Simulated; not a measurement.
Program: an electronic-structure code. Geometries: PBE0-D4/def2-TZVP. ΔE: electronic, gas phase. CBS: MP2 limit from def2 TZ/QZ plus the TZ coupled-cluster correction, frozen cores. This one scheme is used for every species. Functionals use def2-TZVPP. B3LYP here is the variant with VWN-RPA as its local correlation; programs differ in this. One conformer a species, not always the lowest.

Consider the substitution at a C–C bond: `CC#CO` + `CC(=N)N` → `C/N=C(\C)N` + `C#CO`.

**Question.** Is it downhill or uphill in electronic energy at CCSD(T)/CBS, and by how much? (Estimate.)

**Answer.** The calculation gave: Uphill: ΔE = +10.3 kcal/mol.

**Question.** What do these levels give: PBE-D4, r2SCAN-D4, PBE0-D4, B3LYP-D4, ωB97X-V, PBE, PBE0, B3LYP, HF/def2-TZVPP, MP2/def2-TZVPP, CCSD(T)/def2-TZVPP, HF/CBS(def2)? (Best estimate.)

**Answer.** The calculation gave: PBE-D4 10.9, r2SCAN-D4 10.9, PBE0-D4 11.4, B3LYP-D4 10.6, ωB97X-V 10.5, PBE 11.6, PBE0 12.0, B3LYP 11.7, HF/def2-TZVPP 12.7, MP2/def2-TZVPP 10.5, CCSD(T)/def2-TZVPP 10.3, HF/CBS(def2) 12.6 kcal/mol.

Largest T1 diagnostic among the species: 0.013.

The D4 term adds −1.1 kcal/mol with B3LYP and −0.6 kcal/mol with PBE0; it sums over pairs of atoms, weighted by their polarisabilities, and B3LYP, whose exchange is more repulsive, gets the larger term. In def2-TZVPP, CCSD(T) changes the Hartree–Fock value by −2.4 kcal/mol (the triples alone add −0.5 kcal/mol) and MP2 changes it by −2.2 kcal/mol.

Wall-clock times of runs on species here (5 to 13 atoms): PBE-D4/def2-TZVPP single point (4 runs), 0.5 to 2.8 s each; B3LYP-D4/def2-TZVPP single point (4 runs), 0.65 to 4.6 s each; PBE0-D4/def2-TZVP relaxation (4 runs), 3.5 to 28 s each; CCSD(T)/def2-TZVPP single point (4 runs), 2.7 s to 3.5 min each. They ran on 2 to 4 threads of various Arm Neoverse and Intel Xeon processors. The hosts were shared with other jobs. The program was a development build.
